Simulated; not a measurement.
**SiN+ (singlet): from Hartree-Fock to the top rungs at distance Si1–N2 = 2.126 Å, 6-31G**

An exercise on one series of results from a longer session: the logs are not shown, and one member is left open.

Computed with an electronic-structure code, Gaussian basis. Level: 6-31G, core rule «outside noble gas», up to 6 orbitals frozen.

To be run: UHF; CCSD(T) on RHF; CCSD(T) on UHF; BCCD(T) on RHF; CISD; CCSDT(Q) on RHF; CCSDT(Q) on UHF; CISDTQ; CCSDTQ on RHF; CCSDTQ on UHF; CASSCF and MRCISD+Q, 2 electrons in 2 orbitals; CASSCF and NEVPT2, 2 electrons in 2 orbitals; CASSCF and MRCISD+Q, 8 electrons in 8 orbitals; CASSCF and NEVPT2, 8 electrons in 8 orbitals; Full CI; Full CI in the symmetry of the determinant.

23 further runs of the same task are left out: 3 for a known fault of the program, 16 that didn't finish, 4 set aside as unsound or not needed.

### The system

The geometry derives from a PBE0/def2-TZVP stationary point (not a proven minimum). One bond is set to the value named and the two fragments are kept rigid.

2 atoms, charge 1, spin multiplicity 1.

Atoms are counted from 1 here; the program's logs count them from 0.

No contacts short enough for the rule that draws bonds.

Set-up of the first run:

in.yaml

```yaml
crystal:
  periodic: [false, false, false]
  atoms:
    - {symbol: Si, position_ang: [0.000000, 0.000000, 0.000000]}
    - {symbol: N, position_ang: [0.000000, 0.000000, 2.126000]}
basis:
  gaussian: {orbitals: 6-31G}
total_charge: 1
magnetization: {spin_polarized: true, initial_magnetization: 0}
hamiltonian: {xc: hf}
output: {orbitals: {seedname: orbitals}}
```

Command:

```sh
$ dft run in.yaml --threads 1 --pin off --events-out ev --progress --plain --max-ram 2393MiB
```

Among the steps run: UHF; CCSD(T) on RHF; CCSD(T) on UHF; BCCD(T) on RHF; CISD; CCSDT(Q) on RHF; CCSDT(Q) on UHF; CISDTQ; CCSDTQ on RHF; CCSDTQ on UHF; CASSCF and MRCISD+Q, 2 electrons in 2 orbitals; CASSCF and NEVPT2, 2 electrons in 2 orbitals; CASSCF and MRCISD+Q, 8 electrons in 8 orbitals; CASSCF and NEVPT2, 8 electrons in 8 orbitals; Full CI; Full CI in the symmetry of the determinant.

One of the session's tables, all rows but one given; the rest of the session is left out.

| method | from FCI (meV) |
| --- | --- |
| RHF | +4604.1 |
| RMP2 | ? |
| CISD | +774.3 |
| RCCSD | +461.0 |
| RCCSD(T) | +229.6 |
| BCCD(T) | +231.6 |
| RCCSDT | +104.1 |
| CISDTQ | +91.7 |
| RCCSDT(Q) | -1.4 |
| RCCSDTQ | +6.8 |
| CASSCF valence | +1317.3 |
| NEVPT2 valence | +315.6 |
| MRCISD valence | +44.7 |
| MRCISD+Q valence | +13.9 |
| FCI | 0 |

**Question.** Estimate the row for RMP2.

**Answer.** from FCI (meV): +1377.9. In the column «from FCI (meV)» it lies between CASSCF valence (+1317.3) and RHF (+4604.1).

Among the levels timed on like hardware and quicker than the yardstick, those that no quicker one beats, quickest first: CISD (0.72 s, +774.3 meV); BCCD(T) (1.5 s, +231.6 meV); RCCSD(T) (1.8 s, +229.6 meV); RCCSDT(Q) (1.9 s, -1.4 meV).

Left out of the table: CASSCF pair, NEVPT2 pair, MRCISD pair, MRCISD+Q pair (the active space lost an orbital or holds another state than full CI finds).

To keep in mind: The report flags that the cluster equations may have other roots. The yardstick is full CI for this spin, exact in this basis with these frozen cores. Left out of the table: UHF, UMP2, UCCSD, UCCSD(T), UCCSDT, UCCSDT(Q), UCCSDTQ (another determinant or state than the rows shown). The program flags RCCSD(T), BCCD(T), RCCSDTQ as in doubt, so those rows may rest on another solution; read them beside their warnings. Of the multireference levels listed MRCISD+Q valence comes nearest in total energy (+13.9 meV), which doesn't show that its space is the better one. Warnings in the runs' records: large difference, passed over end, other roots.

Run times: 16 timed runs behind this (inputs of 2 atoms) took 0.72 to 45 s of wall time each (median 2.6 s), on one thread of Intel Xeon Platinum 8488C. Among them: BCCD(T)/6-31G, 1.5 s; CCSD(T)/6-31G (2 runs), 1.8 to 6 s each; CCSDT(Q)/6-31G (2 runs), 1.9 to 11 s each; CCSDTQ/6-31G (2 runs), 9 to 45 s each. This isn't a like-for-like benchmark. The hosts were shared, so the times are rough. The program was a development build.
